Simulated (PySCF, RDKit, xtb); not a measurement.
# Which structure has the formula BSiH3F?, part 2 of 2

Only the formula BSiH3F is given (odd number of electrons). Aim: find the structure of lowest free energy at 298.15 K, then its properties.

xtb, the unnamed code and PySCF; isolated molecules. Earlier steps stand in the parts before.

## (7) Harmonic analysis of the finalists

The lowest few go on as finalists. In this search the thermal terms come from GFN2-xTB at its own nearest minimum. The first, c123b:

File start.xyz:

```xyz
6
c123b
B     -1.275374     1.632058    -0.519985
F     -1.597204     2.922610    -0.433236
Si    -0.413116     0.923133    -2.149366
H     -1.522114     0.918985     0.410715
H     -0.044482    -0.507786    -2.275448
H     -0.066465     1.722483    -3.350803
```

Run with:

```
$ xtb start.xyz --gfn 2 --ohess tight --uhf 1
```

The program printed, shortened:

```text
* xtb version 6.7.1
[...]
          :  # basis functions                  21          :
[...]
          :  # electrons                        17          :
[...]
          :  Hamiltonian                  GFN2-xTB          :
[...]
          :  net charge                          0          :
          :  unpaired electrons                  1          :
[...]
   *** convergence criteria satisfied after 13 iterations ***
[...]
   *** GEOMETRY OPTIMIZATION CONVERGED AFTER 7 ITERATIONS ***
[...]
   *** convergence criteria satisfied after 3 iterations ***
[...]
         ::                     SUMMARY                     ::
         :::::::::::::::::::::::::::::::::::::::::::::::::::::
         :: total energy              -9.215581125189 Eh    ::
         :: gradient norm              0.000193256684 Eh/a0 ::
         :: HOMO-LUMO gap              2.258391965977 eV    ::
         ::.................................................::
         :: SCC energy                -9.270364587937 Eh    ::
         :: -> isotropic ES            0.042252968704 Eh    ::
         :: -> anisotropic ES          0.001840002807 Eh    ::
         :: -> anisotropic XC         -0.001695093096 Eh    ::
         :: -> dispersion             -0.002445542488 Eh    ::
         :: repulsion energy           0.054783462748 Eh    ::
         :: add. restraining           0.000000000000 Eh    ::
         :: total charge               0.000000000000 e     ::
         :::::::::::::::::::::::::::::::::::::::::::::::::::::
[...]
         9        1.0000           -0.2979402              -8.1074 (HOMO)
        10                         -0.2149457              -5.8490 (LUMO)
[...]
     #   Z          covCN         q      C6AA      α(0)
     1   5 B        2.607     0.250    18.145     7.222
     2   9 F        0.724    -0.306    12.400     4.158
     3  14 Si       2.788     0.337   181.729    29.597
     4   1 H        0.936    -0.101     5.595     3.698
     5   1 H        0.918    -0.099     5.528     3.677
     6   1 H        0.918    -0.081     4.929     3.472
[...]
          | TOTAL ENERGY               -9.215581125188 Eh   |
          | TOTAL ENTHALPY             -9.180565489146 Eh   |
          | TOTAL FREE ENERGY          -9.212695499101 Eh   |
          | GRADIENT NORM               0.000193438920 Eh/α |
[...]
```

## (8) Zero-point energy and free-energy terms

As xtb prints them, at 298.15 K, with its own treatment of low modes:

| label | SMILES | spin | lowest mode (cm⁻¹) | zero-point (kcal/mol) | G − E (kcal/mol) |
| --- | --- | --- | --- | --- | --- |
| c123b | FB[SiH2] | doublet | 240 | 18.4 | 1.8 |
| c556b | B[SiH]F | doublet | 179 | 19.0 | 2.4 |
| c482 | [BH3][Si][F] ‡ | doublet | 71 | 19.5 | 2.3 |

‡ marks the bonded skeleton alone, with all bonds drawn single: no Lewis structure was assigned that passes a check against the bond lengths.

## (9) Last filter: a higher level

Single points at CCSD(T)/def2-SVP + MP2/def2-TZVPP - MP2/def2-SVP on the refined geometries decide the order.

c123b, CCSD(T)/def2-SVP:

File input.py:

```python
# FB[SiH2]
from pyscf import gto, scf, cc

mol = gto.M(
    atom=[
    ('B', (-1.275374, 1.632058, -0.519985)),
    ('F', (-1.597204, 2.922610, -0.433236)),
    ('Si', (-0.413116, 0.923133, -2.149366)),
    ('H', (-1.522114, 0.918985, 0.410715)),
    ('H', (-0.044482, -0.507786, -2.275448)),
    ('H', (-0.066465, 1.722483, -3.350803)),
],
    basis='def2-svp',
    max_memory=3720,
    verbose=3,
    spin=1,
)

mf = scf.UHF(mol)
mf.conv_tol = 1e-09
mf.max_cycle = 100
mf.kernel()
if not mf.converged:
    mf = mf.newton().run(mf.mo_coeff, mf.mo_occ)
for _ in range(3):
    mo, _, stable, _ = mf.stability(return_status=True)
    if stable:
        break
    mf.kernel(mf.make_rdm1(mo, mf.mo_occ))

mycc = cc.CCSD(mf, frozen=7)
mycc.kernel()
e_t = mycc.ccsd_t()
e_final = mycc.e_tot + e_t
print('Final energy', e_final)
```

Run with:

```
$ OMP_NUM_THREADS=2 python input.py
```

The program printed:

```text
WARN: HOMO -0.118733182566932 >= LUMO -0.118733182566932

converged SCF energy = -414.605960878955  <S^2> = 0.76408303  2S+1 = 2.0140338
<class 'pyscf.scf.uhf.UHF'> wavefunction is stable in the internal stability analysis
E(UCCSD) = -414.9921961737659  E_corr = -0.3862352948105707
UCCSD(T) correction = -0.00853301683845597
Final energy -415.0007291906043
```

It took 8.7 s on 2 threads of AMD EPYC 7B13 (Zen 3), shared host; peak memory 0.47 GiB.

## (10) c123b at MP2/def2-TZVPP

File input.xyz:

```xyz
6
BFH3Si
B     -1.275374     1.632058    -0.519985
F     -1.597204     2.922610    -0.433236
Si    -0.413116     0.923133    -2.149366
H     -1.522114     0.918985     0.410715
H     -0.044482    -0.507786    -2.275448
H     -0.066465     1.722483    -3.350803
```

File job.py:

```python
from pyscf import gto, scf, mp

molecule = gto.M(
    atom='input.xyz',
    spin=1,
    verbose=3,
    max_memory=3720,
    basis='def2-tzvpp',
)

mf = scf.UHF(molecule)
mf.conv_tol = 1e-09
mf.max_cycle = 100
mf.kernel()
if not mf.converged:
    mf = mf.newton().run(mf.mo_coeff, mf.mo_occ)
for _ in range(3):
    mo, _, stable, _ = mf.stability(return_status=True)
    if stable:
        break
    mf.kernel(mf.make_rdm1(mo, mf.mo_occ))

pt = mp.MP2(mf, frozen=7).run()
e_tot = pt.e_tot
print('Final energy', e_tot)
```

Run with:

```
$ OMP_NUM_THREADS=2 python job.py
```

The program printed:

```text
WARN: HOMO -0.119214685357349 >= LUMO -0.119214685357349

converged SCF energy = -414.862524539983  <S^2> = 0.7666212  2S+1 = 2.0165527
<class 'pyscf.scf.uhf.UHF'> wavefunction is stable in the internal stability analysis
E(UMP2) = -415.316324029299  E_corr = -0.453799489315958
E(SCS-UMP2) = -415.318619562234  E_corr = -0.456095022251119
Final energy -415.31632402929876
```

Run time: 20 s. Hardware: 2 threads of AMD EPYC 7B13 (Zen 3), shared host; peak memory 0.66 GiB.

## (11) c556b at CCSD(T)/def2-SVP

File run.py:

```python
from pyscf import gto, cc

mol = gto.M(
    atom=[
    ('B', (-1.715680, 0.916291, -1.081252)),
    ('F', (1.375233, 0.946625, -1.495589)),
    ('Si', (-0.029059, 1.742508, -1.429711)),
    ('H', (-2.665674, 1.640624, -1.058099)),
    ('H', (-1.812188, -0.257339, -0.898039)),
    ('H', (0.276192, 3.173481, -1.684327)),
],
    charge=0,
    basis='def2-svp',
    verbose=3,
    spin=1,
    max_memory=3720,
)

calc0 = mol.UHF()
calc0.max_cycle = 100
calc0.conv_tol = 1e-09
calc0.kernel()
if not calc0.converged:
    calc0 = calc0.newton().run(calc0.mo_coeff, calc0.mo_occ)
for _ in range(3):
    mo, _, stable, _ = calc0.stability(return_status=True)
    if stable:
        break
    calc0.kernel(calc0.make_rdm1(mo, calc0.mo_occ))

mycc = cc.CCSD(calc0, frozen=7)
mycc.kernel()
e_t = mycc.ccsd_t()
e_tot = mycc.e_tot + e_t
print('E(%s) = %.9f' % ('CCSD(T)', e_tot))
```

Run with:

```
$ OMP_NUM_THREADS=2 python run.py
```

The program printed:

```text
WARN: HOMO -0.125673773512092 >= LUMO -0.125673773512092

converged SCF energy = -414.593885182767  <S^2> = 0.76065477  2S+1 = 2.0106265
<class 'pyscf.scf.uhf.UHF'> wavefunction is stable in the internal stability analysis
E(UCCSD) = -414.9807410675464  E_corr = -0.3868558847798996
UCCSD(T) correction = -0.00829100911593695
E(CCSD(T)) = -414.989032077
```

It took 8.1 s on 2 threads of AMD EPYC 7B13 (Zen 3), shared host; peak memory 0.5 GiB.

## (12) Free energies and the winner

Energies in kcal/mol from c123b; G adds the thermal terms to the CCSD(T)/def2-SVP + MP2/def2-TZVPP - MP2/def2-SVP energy. The columns left of the relaxed level are at the tight-binding geometries.

| label | SMILES | spin | GFN2-xTB | HF/STO-3G | r2SCAN-D4/def2-SVP | B3LYP/6-31G* | HF/def2-SVP | MP2/def2-SVP | CCSD(T)/def2-SVP + MP2/def2-TZVPP - MP2/def2-SVP | G | share at equilibrium | T1 |
| --- | --- | --- | --- | --- | --- | --- | --- | --- | --- | --- | --- | --- |
| c123b | FB[SiH2] | doublet | 0.0 | 0.0 | 0.0 | 0.0 | 0.0 | 0.0 | 0.0 | 0.0 | 61.5 % | 0.016 |
| c556b | B[SiH]F | doublet | -12.7 | 30.8 | 6.2 | 2.6 | 7.6 | 6.8 | -0.3 | 0.3 | 38.5 % | 0.017 |
| c482 | [BH3][Si][F] ‡ | doublet | 1.1 | 27.5 | 15.5 | 8.0 | 19.8 | 13.8 | 5.7 | 6.1 | < 0.1 % | 0.023 |

‡ marks the bonded skeleton alone, with all bonds drawn single: no Lewis structure was assigned that passes a check against the bond lengths.

Lowest found: c123b, `FB[SiH2]`, a doublet. Bond lengths: B1–F2 1.333 Å, B1–Si3 1.975 Å, B1–H4 1.198 Å, Si3–H5 1.483 Å, Si3–H6 1.484 Å. Angles: F2–B1–Si3 120.4°, F2–B1–H4 118.4°, Si3–B1–H4 121.1°, B1–Si3–H5 121.7°, B1–Si3–H6 125.2°, H5–Si3–H6 113.1°.

```xyz
6

B    -1.2754    1.6321   -0.5200
F    -1.5972    2.9226   -0.4332
Si   -0.4131    0.9231   -2.1494
H    -1.5221    0.9190    0.4107
H    -0.0445   -0.5078   -2.2754
H    -0.0665    1.7225   -3.3508
```

## (13) Density, orbitals and dipole (PBE0/def2-TZVPD)

input.xyz: that of step 10 with these lines changed.

```diff
@@ -1,3 +1,3 @@
 6
-BFH3Si
+
 B     -1.275374     1.632058    -0.519985
```

File run.py:

```python
from pyscf import gto, dft

mol = gto.M(
    atom='input.xyz',
    max_memory=3720,
    basis='def2-tzvpd',
    verbose=3,
    spin=1,
    charge=0,
)

mf = dft.UKS(mol, xc='pbe0')
mf = mf.density_fit(auxbasis='def2-universal-jkfit')
mf.max_cycle = 100
mf.grids.level = 3
mf.conv_tol = 1e-09
mf.kernel()
if not mf.converged:
    mf = mf.newton().run(mf.mo_coeff, mf.mo_occ)
for _ in range(3):
    mo, _, stable, _ = mf.stability(return_status=True)
    if stable:
        break
    mf.kernel(mf.make_rdm1(mo, mf.mo_occ))

etot = mf.e_tot
print('E = %.10f Eh' % etot)
grad = mf.nuc_grad_method().kernel()
dip = mf.dip_moment()
pop, q = mf.mulliken_pop()
```

Run with:

```
$ OMP_NUM_THREADS=2 python run.py
```

The program printed:

```text
WARN: HOMO -0.182069893128812 >= LUMO -0.182069893128812

converged SCF energy = -415.778923010091  <S^2> = 0.75596116  2S+1 = 2.0059523
<class 'pyscf.df.df_jk.DFUKS'> wavefunction is stable in the internal stability analysis
E = -415.7789230101 Eh
--------------- DFUKS gradients ---------------
         x                y                z
0 B    -0.0008433108    -0.0025274473     0.0032771979
1 F    -0.0007583302     0.0037791620    -0.0000108939
2 Si     0.0008163525    -0.0007782897    -0.0015059341
3 H     0.0002946274    -0.0000742497    -0.0006443803
4 H     0.0002917499    -0.0006919581    -0.0003386658
5 H     0.0002208762     0.0002687672    -0.0006305504
----------------------------------------------
Dipole moment(X, Y, Z, Debye):  0.49489, -0.93745, -0.66492
 ** Mulliken pop       alpha | beta **
pop of  0 B 1s        0.45696 | 0.45712
pop of  0 B 2s        0.52891 | 0.52877
pop of  0 B 3s        0.25877 | 0.26093
pop of  0 B 4s        0.19250 | 0.20636
pop of  0 B 5s       -0.03192 | 0.00618
pop of  0 B 6s       -0.00292 | -0.00250
pop of  0 B 2px       0.10778 | 0.06959
pop of  0 B 2py       0.18169 | 0.18041
pop of  0 B 2pz       0.19202 | 0.19333
pop of  0 B 3px       0.12192 | 0.05546
pop of  0 B 3py       0.10563 | 0.09453
pop of  0 B 3pz       0.16699 | 0.15684
pop of  0 B 4px       0.01749 | -0.00413
pop of  0 B 4py      -0.00270 | 0.00493
pop of  0 B 4pz      -0.01869 | -0.01102
pop of  0 B 3dxy      0.00751 | 0.00714
pop of  0 B 3dyz      0.01122 | 0.01104
pop of  0 B 3dz^2     0.00432 | 0.00410
pop of  0 B 3dxz      0.00129 | 0.00125
pop of  0 B 3dx2-y2    0.00814 | 0.00770
pop of  0 B 4dxy      0.01008 | 0.00735
pop of  0 B 4dyz      0.01863 | 0.01502
pop of  0 B 4dz^2     0.00571 | 0.00214
pop of  0 B 4dxz      0.00398 | 0.00090
pop of  0 B 4dx2-y2    0.00806 | 0.00384
pop of  0 B 5dxy     -0.00042 | 0.00038
pop of  0 B 5dyz     -0.00236 | 0.00267
[... 108 lines of this table left out ...]
pop of  4 H 3px       0.00547 | 0.00065
pop of  4 H 3py       0.00004 | -0.00393
pop of  4 H 3pz       0.00367 | 0.00452
pop of  5 H 1s        0.11563 | 0.12095
pop of  5 H 2s        0.25574 | 0.26934
pop of  5 H 3s        0.10324 | 0.10585
pop of  5 H 2px       0.00152 | 0.00024
pop of  5 H 2py       0.00136 | 0.00126
pop of  5 H 2pz       0.00261 | 0.00231
pop of  5 H 3px       0.00425 | 0.00032
pop of  5 H 3py       0.00297 | 0.00086
pop of  5 H 3pz       0.00032 | -0.00318
In total            16.00000 | 15.00000
 ** Mulliken atomic charges   ( Nelec_alpha | Nelec_beta ) **
charge of  0B =      0.37061  (     2.35759      2.27180 )
charge of  1F =     -0.25904  (     4.64085      4.61819 )
charge of  2Si =     -0.17514  (     7.55401      6.62112 )
charge of  3H =      0.03140  (     0.48096      0.48764 )
charge of  4H =      0.01777  (     0.47895      0.50328 )
charge of  5H =      0.01439  (     0.48764      0.49797 )
```

It took 53 s on 2 threads of AMD EPYC 7B13 (Zen 3), shared host; peak memory 1.3 GiB.

## (14) Electronic excitations (TD-PBE0/def2-SVPD)

File job.py:

```python
from pyscf import gto, dft, tdscf

system = gto.Mole()
system.atom = '''
B     -1.275374     1.632058    -0.519985
F     -1.597204     2.922610    -0.433236
Si    -0.413116     0.923133    -2.149366
H     -1.522114     0.918985     0.410715
H     -0.044482    -0.507786    -2.275448
H     -0.066465     1.722483    -3.350803
'''
system.basis = 'def2-svpd'
system.max_memory = 3720
system.spin = 1
system.verbose = 3
system.build()

ks = dft.UKS(system, xc='pbe0')
ks = ks.density_fit(auxbasis='def2-universal-jkfit')
ks.grids.level = 2
ks.max_cycle = 100
ks.kernel()
if not ks.converged:
    ks = ks.newton().run(ks.mo_coeff, ks.mo_occ)

energy = ks.e_tot
print('E = %.10f Eh' % energy)

td = ks.TDA()
td.nstates = 5
td.kernel()
td.analyze()
roots = td.e * 27.211386
osc = td.oscillator_strength()
print('state   eV      nm      f')
for i, (w, f) in enumerate(zip(roots, osc), 1):
    print('%3d %9.4f %8.1f %9.5f' % (i, w, 1239.842 / w, f))
```

Run with:

```
$ OMP_NUM_THREADS=2 python job.py
```

The program printed:

```text
WARN: HOMO -0.182543829823887 >= LUMO -0.182543829823887

converged SCF energy = -415.536435764635  <S^2> = 0.75521072  2S+1 = 2.0052039
E = -415.5364357646 Eh
Excitation energies (eV)
[3.41940086 4.10837339 4.99771068 5.21492388 5.32517367]

** Excitation energies and oscillator strengths **
state   eV      nm      f
  1    3.4194    362.6   0.00009
  2    4.1084    301.8   0.15344
  3    4.9977    248.1   0.02592
  4    5.2149    237.7   0.01985
  5    5.3252    232.8   0.00047
```

Run time: 24 s. Hardware: 2 threads of AMD EPYC 7B13 (Zen 3), shared host; peak memory 0.42 GiB.

The roots found:

| excited state | energy (eV) | strength |
| --- | --- | --- |
| 1 | 3.419 | 0.0001 |
| 2 | 4.108 | 0.1534 |
| 3 | 4.998 | 0.0259 |
| 4 | 5.215 | 0.0198 |
| 5 | 5.325 | 0.0005 |

## (15) The cation at the same geometry (PBE0/def2-TZVPD)

File run.py:

```python
from pyscf import gto, dft

mol = gto.Mole()
mol.atom = [
    ('B', (-1.275374, 1.632058, -0.519985)),
    ('F', (-1.597204, 2.922610, -0.433236)),
    ('Si', (-0.413116, 0.923133, -2.149366)),
    ('H', (-1.522114, 0.918985, 0.410715)),
    ('H', (-0.044482, -0.507786, -2.275448)),
    ('H', (-0.066465, 1.722483, -3.350803)),
]
mol.basis = 'def2-tzvpd'
mol.max_memory = 3720
mol.charge = 1
mol.verbose = 3
mol.build()

mf = dft.RKS(mol)
mf.xc = 'pbe0'
mf = mf.density_fit(auxbasis='def2-universal-jkfit')
mf.max_cycle = 100
mf.conv_tol = 1e-09
mf.grids.level = 3
mf.kernel()
if not mf.converged:
    mf = mf.newton().run(mf.mo_coeff, mf.mo_occ)

etot = mf.e_tot
print('Final energy', etot)
```

Run with:

```
$ OMP_NUM_THREADS=2 python run.py
```

The program printed:

```text
converged SCF energy = -415.466733253353
Final energy -415.4667332533529
```

Wall time 3.9 s (2 threads of AMD EPYC 7B13 (Zen 3), shared host); peak memory 0.54 GiB.

## (16) The anion at the same geometry (PBE0/def2-TZVPD)

File run.py:

```python
from pyscf import gto, dft

mol = gto.M(
    atom=[
    ('B', (-1.275374, 1.632058, -0.519985)),
    ('F', (-1.597204, 2.922610, -0.433236)),
    ('Si', (-0.413116, 0.923133, -2.149366)),
    ('H', (-1.522114, 0.918985, 0.410715)),
    ('H', (-0.044482, -0.507786, -2.275448)),
    ('H', (-0.066465, 1.722483, -3.350803)),
],
    verbose=3,
    spin=0,
    charge=-1,
    max_memory=3720,
    basis='def2-tzvpd',
)

ks = dft.RKS(mol)
ks.xc = 'pbe0'
ks = ks.density_fit(auxbasis='def2-universal-jkfit')
ks.conv_tol = 1e-09
ks.grids.level = 3
ks.max_cycle = 100
ks.kernel()
if not ks.converged:
    ks = ks.newton().run(ks.mo_coeff, ks.mo_occ)

energy = ks.e_tot
print('E(%s) = %.9f' % ('PBE0', energy))
```

Run with:

```
$ OMP_NUM_THREADS=2 python run.py
```

The program printed:

```text
converged SCF energy = -415.826888118149
E(PBE0) = -415.826888118
```

Wall time 3.9 s (2 threads of AMD EPYC 7B13 (Zen 3), shared host); peak memory 0.54 GiB.

## (17) The quartet at the same geometry (PBE0/def2-TZVPD)

File calc.py:

```python
from pyscf import gto, dft

mol = gto.M(
    atom='''
B       -1.275374       1.632058      -0.519985
F       -1.597204       2.922610      -0.433236
Si      -0.413116       0.923133      -2.149366
H       -1.522114       0.918985       0.410715
H       -0.044482      -0.507786      -2.275448
H       -0.066465       1.722483      -3.350803
''',
    charge=0,
    verbose=3,
    max_memory=3720,
    basis='def2-tzvpd',
    spin=3,
)

mf = dft.UKS(mol, xc='pbe0')
mf = mf.density_fit(auxbasis='def2-universal-jkfit')
mf.grids.level = 3
mf.max_cycle = 100
mf.conv_tol = 1e-09
mf.kernel()
if not mf.converged:
    mf = mf.newton().run(mf.mo_coeff, mf.mo_occ)
for _ in range(3):
    mo, _, stable, _ = mf.stability(return_status=True)
    if stable:
        break
    mf.kernel(mf.make_rdm1(mo, mf.mo_occ))

e_tot = mf.e_tot
print('E = %.10f Eh' % e_tot)
```

Run with:

```
$ OMP_NUM_THREADS=2 python calc.py
```

The program printed:

```text
WARN: HOMO -0.0549697730810485 >= LUMO -0.320434267935629

WARN: HOMO -0.123717867587601 >= LUMO -0.232861092851152

WARN: HOMO -0.124082339939939 >= LUMO -0.244669703208096

WARN: HOMO -0.125192070815174 >= LUMO -0.23758346153101

WARN: HOMO -0.125007419099141 >= LUMO -0.235093663691735

WARN: HOMO -0.125111750084585 >= LUMO -0.234842333105469

WARN: HOMO -0.125079138025228 >= LUMO -0.234615945618614

WARN: HOMO -0.125100257562771 >= LUMO -0.234609681539872

WARN: HOMO -0.125082342541788 >= LUMO -0.234584594047135

WARN: HOMO -0.125092032016639 >= LUMO -0.234598930660624

WARN: HOMO -0.12508782247842 >= LUMO -0.234595008040543

WARN: HOMO -0.125089095932474 >= LUMO -0.234595741220026

converged SCF energy = -415.587640468989  <S^2> = 3.7586675  2S+1 = 4.0043314
<class 'pyscf.df.df_jk.DFUKS'> wavefunction is stable in the internal stability analysis
E = -415.5876404690 Eh
```

It took 43 s on 2 threads of AMD EPYC 7B13 (Zen 3), shared host; peak memory 0.62 GiB.

## (18) Stability of the SCF solution (PBE0/def2-SVP)

File calc.py:

```python
# FB[SiH2]
from pyscf import gto, dft

system = gto.Mole()
system.atom = [
    ('B', (-1.275374, 1.632058, -0.519985)),
    ('F', (-1.597204, 2.922610, -0.433236)),
    ('Si', (-0.413116, 0.923133, -2.149366)),
    ('H', (-1.522114, 0.918985, 0.410715)),
    ('H', (-0.044482, -0.507786, -2.275448)),
    ('H', (-0.066465, 1.722483, -3.350803)),
]
system.verbose = 3
system.max_memory = 3720
system.spin = 1
system.basis = 'def2-svp'
system.build()

ks = dft.UKS(system, xc='pbe0')
ks = ks.density_fit(auxbasis='def2-universal-jkfit')
ks.max_cycle = 100
ks.grids.level = 3
ks.kernel()
if not ks.converged:
    ks = ks.newton().run(ks.mo_coeff, ks.mo_occ)

e_tot = ks.e_tot
print('E = %.10f Eh' % e_tot)
mo_i, mo_e, stable_i, stable_e = ks.stability(internal=True, external=True, return_status=True)
print('stable: internal', stable_i, 'external', stable_e)
```

Run with:

```
$ OMP_NUM_THREADS=2 python calc.py
```

The program printed:

```text
WARN: HOMO -0.182295530844437 >= LUMO -0.182295530844435

converged SCF energy = -415.527743480672  <S^2> = 0.75489285  2S+1 = 2.0048869
E = -415.5277434807 Eh
<class 'pyscf.df.df_jk.DFUKS'> wavefunction is stable in the internal stability analysis
<class 'pyscf.df.df_jk.DFUKS'> wavefunction is stable in the real -> complex stability analysis
<class 'pyscf.df.df_jk.DFUKS'> wavefunction has an UHF/UKS -> GHF/GKS instability
stable: internal True external False
```

Wall time 20 s (2 threads of AMD EPYC 7B13 (Zen 3), shared host); peak memory 0.42 GiB.

The stability test raises a flag; for an open shell a flag towards a general spinor solution can be the free rotation of the spin.

## (19) Outcome

The summary covers parts 1 to 2.

```
                                    quantity                                                                                     value
                      lowest structure found                                                                         FB[SiH2], doublet
                               next finalist                                                B[SiH]F, doublet, 0.3 kcal/mol higher in G
   share at equilibrium, among the finalists                                                                                    61.5 %
                                      funnel  23 starts, 7 minima at GFN2-xTB from these starts, 5 screening runs, 3 relaxed, 3 ranked
       lowest excitation (TD-PBE0/def2-SVPD)                                                                       3.42 eV (f = 0.000)
strongest of the states computed, same level                                                                       4.11 eV (f = 0.153)
```

In words: The lowest structure found is `FB[SiH2]`. Its margin of 0.3 kcal/mol is inside the likely error of CCSD(T)/def2-SVP + MP2/def2-TZVPP - MP2/def2-SVP with harmonic terms (about 1.5 kcal/mol), so the order of the first two is not settled. The thermal terms turn the order: in electronic energy alone `B[SiH]F` is lowest. They come from GFN2-xTB, so the order rests on a rough term. HF/STO-3G, r2SCAN-D4/def2-SVP, B3LYP/6-31G*, HF/def2-SVP and MP2/def2-SVP already put its bonding pattern lowest among the structures in one piece; GFN2-xTB favours the doublet B[SiH]F. The stability test raises a flag; for an open shell a flag towards a general spinor solution can be the free rotation of the spin. The search is not exhaustive (a finite list of starts, one conformer a finalist), so a lower isomer can't be ruled out. Patterns outside the rules of the enumeration were met only by chance.
